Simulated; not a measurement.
Two structures of CH$_{4}$FNOS, closed shell, reached by relaxing down either side of one saddle point (PBE0-D4/def2-TZVP). Energies are electronic, without zero-point energy. Computed with an electronic-structure code (basis: def2-TZVPP and def2-QZVPP); correlated methods freeze the cores. Extrapolation: Hartree–Fock as exp(−7.88 √X), correlation as X^−2.97. First:

```json
{"atom": "H1", "x (Å)": "-1.8867", "y (Å)": "0.1402", "z (Å)": "0.4164"}
{"atom": "S2", "x (Å)": "-1.1391", "y (Å)": "1.1530", "z (Å)": "-0.0685"}
{"atom": "C3", "x (Å)": "0.3385", "y (Å)": "0.1729", "z (Å)": "-0.1339"}
{"atom": "N4", "x (Å)": "1.4076", "y (Å)": "0.8413", "z (Å)": "-0.5938"}
{"atom": "O5", "x (Å)": "0.4012", "y (Å)": "-0.9999", "z (Å)": "0.2021"}
{"atom": "H6", "x (Å)": "-0.9285", "y (Å)": "-1.6426", "z (Å)": "0.7176"}
{"atom": "F7", "x (Å)": "-1.8315", "y (Å)": "-1.8192", "z (Å)": "0.9898"}
{"atom": "H8", "x (Å)": "1.3563", "y (Å)": "1.8044", "z (Å)": "-0.8702"}
{"atom": "H9", "x (Å)": "2.2823", "y (Å)": "0.3499", "z (Å)": "-0.6595"}
```

Second:

```
atom    x (Å)    y (Å)    z (Å)
  H1  -2.0635  -0.4692   0.6419
  S2  -1.1541   1.1422  -0.0617
  C3   0.2703   0.2684  -0.1461
  N4   1.4102   0.7997  -0.5821
  O5   0.4066  -0.9934   0.1987
  H6  -0.4566  -1.3470   0.5143
  F7  -2.0856  -1.4004   0.9261
  H8   1.4272   1.7589  -0.8736
  H9   2.2456   0.2408  -0.6175
```

Question: Which bonds change from the first to the second?

Answer: CH₃NOS ([NH2][C]([O])[SH]) + HF → CH₃NOS ([NH2][C]([OH])[S]) + HF; bonds formed: H1–F7, O5–H6; bonds broken: H1–S2, H6–F7.

Question: Give the saddle point's structure and its height above each. (An estimate is asked for; the value comes from the calculation.)

Answer: The calculation gives: 11.26 kcal/mol above the first and 10.62 kcal/mol above the second (CCSD(T) at an estimated basis limit (MP2 extrapolated from triple and quadruple zeta, plus CCSD(T) − MP2 in triple zeta)).
H1  (-1.846, -0.198, 0.508)
S2  (-1.208, 1.068, -0.026)
C3  (0.266, 0.182, -0.119)
N4  (1.364, 0.788, -0.567)
O5  (0.362, -1.035, 0.222)
H6  (-0.672, -1.389, 0.579)
F7  (-1.829, -1.434, 0.874)
H8  (1.340, 1.750, -0.849)
H9  (2.222, 0.266, -0.620)
(Å)

The T1 diagnostic stays at or below 0.016.

Labels in which every atom is bracketed show which atoms are joined, not bond orders.

For scale, one of the runs: CCSD(T)/def2-TZVPP, 222 basis functions, launched by `dft run in.yaml --threads 4 --pin off --events-out ev --progress --plain --max-ram 9574MiB`. Hardware: 4 CPU threads of an Arm Neoverse V1, shared host. Wall time 2.4 min; peak host memory 3.7 GiB.
